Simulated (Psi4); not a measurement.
**C3H5Cl (2-chloropropene): B3LYP/def2-SVP**

Aim: the vertical ionisation energy of C3H5Cl (2-chloropropene) at B3LYP/def2-SVP, from 2 runs. 

The results are computed with Psi4 1.11.

### 1 Starting point

C3H5Cl: 9 atoms, total charge 0, spin state singlet. As SMILES, `C=C(C)Cl`. The shape is that of a PBE0-D4/def2-TZVP optimisation.

Bond lengths: C1–C2 1.323 Å, C2–C3 1.486 Å, C2–Cl4 1.739 Å, C1–H5 1.081 Å, C1–H6 1.083 Å, C3–H7 1.093 Å, C3–H8 1.093 Å, C3–H9 1.091 Å. Some angles: C1–C2–C3 126.4°, C1–C2–Cl4 119.8°, C3–C2–Cl4 113.8°, C2–C1–H5 122.1°, C2–C1–H6 119.5°, C2–C3–H7 110.6°, C2–C3–H8 110.6°, C2–C3–H9 110.3°, H5–C1–H6 118.4°, H7–C3–H8 107.3°.

### 2 Energy and forces at B3LYP/def2-SVP

Input file calc.in:

```
memory 2200 MB

molecule m {
  C     -0.231310     1.302260    -0.474160
  C     -0.190530    -0.019610    -0.427330
  C      0.323140    -0.847030     0.695450
  Cl    -0.777200    -0.951810    -1.773520
  H     -0.621600     1.834610    -1.330690
  H      0.135450     1.878140     0.367040
  H     -0.459760    -1.507750     1.076110
  H      1.148070    -1.480680     0.360190
  H      0.673750    -0.208140     1.506920
  units angstrom
  symmetry c1
  no_reorient
  no_com
}

set basis def2-SVP
set puream true
set e_convergence 1e-09
set d_convergence 1e-08
set scf_type pk
set dft_radial_points 99
set dft_spherical_points 590

result, w = gradient('b3lyp', return_wfn=True)
oeprop(w, 'MULLIKEN_CHARGES', 'LOWDIN_CHARGES', 'DIPOLE', title='B3LYP')
print_variables()
```

Launch:

```sh
$ psi4 -i calc.in -o calc.out -n 1
```

calc.out:

```text
[...]
  Running in c1 symmetry.
[...]
  Nuclear repulsion =  149.772381424033114
[...]
  Multiplicity = 1
[...]
  Nalpha       = 20
  Nbeta        = 20
[...]
    Number of basis functions: 85
[...]
   @RKS iter   1:  -576.94835645939565   -4.60217e-02   9.19078e-03 ADIIS/DIIS
[...]
   @RKS iter  11:  -577.29207500675489   -1.22782e-11   9.35224e-09 DIIS
[...]
    Orbital Energies [Eh]
    ---------------------
    Doubly Occupied:
       1A   -101.496271     2A    -10.244554     3A    -10.198678
       4A    -10.187963     5A     -9.451913     6A     -7.220630
       7A     -7.211130     8A     -7.210569     9A     -0.874665
      10A     -0.758782    11A     -0.700652    12A     -0.541613
      13A     -0.477692    14A     -0.455545    15A     -0.437541
      16A     -0.393574    17A     -0.375040    18A     -0.343110
      19A     -0.303474    20A     -0.253602
[...]
  @RKS Final Energy:  -577.29207500675489
   => Energetics <=
    Nuclear Repulsion Energy =            149.7723814240331137
    One-Electron Energy =               -1089.1433475309104324
    Two-Electron Energy =                 399.4987604474399632
    DFT Exchange-Correlation Energy =     -37.4198693473176078
    Empirical Dispersion Energy =           0.0000000000000000
    VV10 Nonlocal Energy =                  0.0000000000000000
    Total Energy =                       -577.2920750067548852
[...]
  -Total Gradient:
     Atom            X                  Y                   Z
    ------   -----------------  -----------------  -----------------
       1       -0.000176311399    -0.008545865619    -0.000700144706
       2       -0.000797949584     0.005118164091    -0.001642502727
       3       -0.000402521302    -0.000651518484    -0.000898597368
       4        0.003827874793     0.006433076521     0.008807221104
       5        0.002454368897    -0.003476505986     0.005392442382
       6       -0.002134549549    -0.004085461001    -0.004929480084
       7        0.004163526184     0.004099382183    -0.002450721199
       8       -0.004716646672     0.003966704066     0.001496780428
       9       -0.002216365768    -0.002856841247    -0.005071768589
[...]
 Multipole Moments:
 ------------------------------------------------------------------------------------
     Multipole            Electronic (a.u.)      Nuclear  (a.u.)        Total (a.u.)
 ------------------------------------------------------------------------------------
 L = 1.  Multiply by 2.5417464519 to convert [e a0] to [Debye]
 Dipole X            :         24.6498278          -24.4316833            0.2181445
 Dipole Y            :         24.8026500          -24.6625700            0.1400800
 Dipole Z            :         56.0634449          -55.5702502            0.4931947
 Magnitude           :                                                    0.5571808
[...]
  Mulliken Charges: (a.u.)
   Center  Symbol    Alpha    Beta     Spin     Total
       1     C     2.98965  2.98965  0.00000  0.02070
       2     C     3.07091  3.07091  0.00000 -0.14183
       3     C     2.93567  2.93567  0.00000  0.12866
       4    CL     8.55754  8.55754  0.00000 -0.11508
       5     H     0.48958  0.48958  0.00000  0.02085
       6     H     0.49344  0.49344  0.00000  0.01312
       7     H     0.48425  0.48425  0.00000  0.03150
       8     H     0.48421  0.48421  0.00000  0.03157
       9     H     0.49475  0.49475  0.00000  0.01051
   Total alpha = 20.00000, Total beta = 20.00000, Total charge = -0.00000
[...]
```

Wall time 15 s (1 thread of Intel Xeon 6975P-C (Granite Rapids), shared host); peak memory 1.4 GiB.

### 3 The doublet cation at the same level

Input file c3h5cl.py:

```python
import psi4

psi4.set_memory(2200000000)
psi4.set_num_threads(1)
psi4.set_output_file('output.dat', False)

mol = psi4.geometry("""
1 2
C     -0.43711255     2.46091474    -0.89603254
C     -0.36004952    -0.03705753    -0.80753666
C      0.61064610    -1.60065472     1.31421003
Cl    -1.46869514    -1.79866022    -3.35146708
H     -1.17465376     3.46691045    -2.51463966
H      0.25596340     3.54917022     0.69360508
H     -0.86882048    -2.84923456     2.03355318
H      2.16953787    -2.79807968     0.68066045
H      1.27320298    -0.39332760     2.84766609
units au
symmetry c1
no_reorient
no_com
""")

psi4.set_options({
    'basis': 'def2-SVP',
    'reference': 'uks',
    'puream': True,
    'e_convergence': 1e-09,
    'd_convergence': 1e-08,
    'scf_type': 'pk',
    'dft_radial_points': 99,
    'dft_spherical_points': 590,
    'maxiter': 100,
})

result, w = psi4.gradient('B3LYP', molecule=mol, return_wfn=True)
psi4.oeprop(w, 'WIBERG_LOWDIN_INDICES', 'DIPOLE', 'MAYER_INDICES')
print('gradient / Eh bohr^-1')
print(result.np.round(6))
print(f'energy = {w.energy():.10f} Eh')
for k, v in sorted(psi4.core.scalar_variables().items()):
    print(f'{k:45s} {v:18.10f}')
```

Launch:

```sh
$ python c3h5cl.py
```

output.dat (excerpt; [...] marks lines left out):

```text
[...]
  Running in c1 symmetry.
[...]
  Nuclear repulsion =  149.772381533680857
[...]
  Multiplicity = 2
[...]
  Nalpha       = 20
  Nbeta        = 19
[...]
    Number of basis functions: 85
[...]
   @UKS iter   1:  -576.56849303804950    3.33842e-01   9.13710e-03 DIIS/ADIIS
[...]
   @UKS iter  14:  -576.94507757845929   -6.82121e-13   2.93073e-09 DIIS
[...]
   @S^2 Observed:                7.541731165E-01
[...]
  @UKS Final Energy:  -576.94507757845929
   => Energetics <=
    Nuclear Repulsion Energy =            149.7723815336808570
    One-Electron Energy =               -1078.8099301868182920
    Two-Electron Energy =                 389.2385155113935866
    DFT Exchange-Correlation Energy =     -37.1460444367154849
    Empirical Dispersion Energy =           0.0000000000000000
    VV10 Nonlocal Energy =                  0.0000000000000000
    Total Energy =                       -576.9450775784592906
  UHF NO Occupations:
  HONO-2 :   18  A 1.9996498
  HONO-1 :   19  A 1.9985323
[...]
  -Total Gradient:
     Atom            X                  Y                   Z
    ------   -----------------  -----------------  -----------------
       1        0.004379250305    -0.072806421507     0.007353721621
       2        0.000521034041     0.108696141866     0.004854618298
       3        0.000803598166    -0.016487920375     0.001108093224
       4       -0.004806021558    -0.017921683066    -0.011374106520
       5        0.003428515074    -0.005726094588     0.007490254690
       6       -0.002815466230    -0.005593825281    -0.006496517564
       7        0.005739070885     0.006247838318    -0.001461419289
       8       -0.005121494892     0.006070446811     0.003366413115
       9       -0.002127274045    -0.002478026351    -0.004838329304
[...]
 Multipole Moments:
 ------------------------------------------------------------------------------------
[...]
```

Standard output:

```text
gradient / Eh bohr^-1
[[ 0.004379 -0.072806  0.007354]
 [ 0.000521  0.108696  0.004855]
 [ 0.000804 -0.016488  0.001108]
 [-0.004806 -0.017922 -0.011374]
 [ 0.003429 -0.005726  0.00749 ]
 [-0.002815 -0.005594 -0.006497]
 [ 0.005739  0.006248 -0.001461]
 [-0.005121  0.00607   0.003366]
 [-0.002127 -0.002478 -0.004838]]
energy = -576.9450775785 Eh
CURRENT ENERGY                                   -576.9450775785
CURRENT REFERENCE ENERGY                         -576.9450775785
DD SOLVATION ENERGY                                 0.0000000000
DFT FUNCTIONAL TOTAL ENERGY                      -576.9450775785
DFT TOTAL ENERGY                                 -576.9450775785
DFT VV10 ENERGY                                     0.0000000000
DFT XC ENERGY                                     -37.1460444367
GRID ELECTRONS ALPHA                               20.0000003288
GRID ELECTRONS BETA                                19.0000003142
GRID ELECTRONS TOTAL                               39.0000006429
NUCLEAR REPULSION ENERGY                          149.7723815337
ONE-ELECTRON ENERGY                             -1078.8099301868
PCM POLARIZATION ENERGY                             0.0000000000
PE ENERGY                                           0.0000000000
SCF ITERATION ENERGY                             -576.9450775785
SCF ITERATIONS                                     14.0000000000
SCF TOTAL ENERGY                                 -576.9450775785
TWO-ELECTRON ENERGY                               389.2385155114
XC GRID RADIAL POINTS                              99.0000000000
XC GRID SPHERICAL POINTS                          590.0000000000
XC GRID TOTAL POINTS                           492477.0000000000
```

It took 24 s on 1 thread of Intel Xeon 6975P-C (Granite Rapids), shared host; peak memory 1.4 GiB.

### 4 Outcome

Level: B3LYP/def2-SVP.

| quantity | value |
| --- | --- |
| singlet C3H5Cl: total energy | -577.29208 Eh |
| singlet C3H5Cl: dipole moment | 1.42 D |
| singlet C3H5Cl: HOMO energy | -6.90 eV |
| singlet C3H5Cl: LUMO energy | 0.09 eV |
| singlet C3H5Cl: HOMO–LUMO gap | 6.99 eV |
| singlet C3H5Cl: largest force on an atom | 0.594 eV/Å |
| doublet cation: total energy | -576.94508 Eh |
| doublet cation: HOMO energy (highest over α and β) | -14.74 eV |
| doublet cation: LUMO energy (lowest over α and β) | -11.97 eV |
| doublet cation: ⟨S²⟩ | 0.754 |
| doublet cation: largest force on an atom | 5.595 eV/Å |
| vertical ionisation energy (to the doublet cation) | 9.442 eV |

**Reading.** The vertical ionisation energy comes to 9.44 eV (911 kJ/mol). The largest force (singlet C3H5Cl) is 0.59 eV/Å: the shape isn't a stationary point for this species at this level. −ε(HOMO) before ionisation, 6.90 eV, is 2.54 eV below this ionisation energy. With no_com the log's rotational constants are taken about the origin, not the centre of mass, so they aren't the molecule's. Mulliken charges (singlet C3H5Cl) run from -0.14 on C2 to +0.13 on C3.
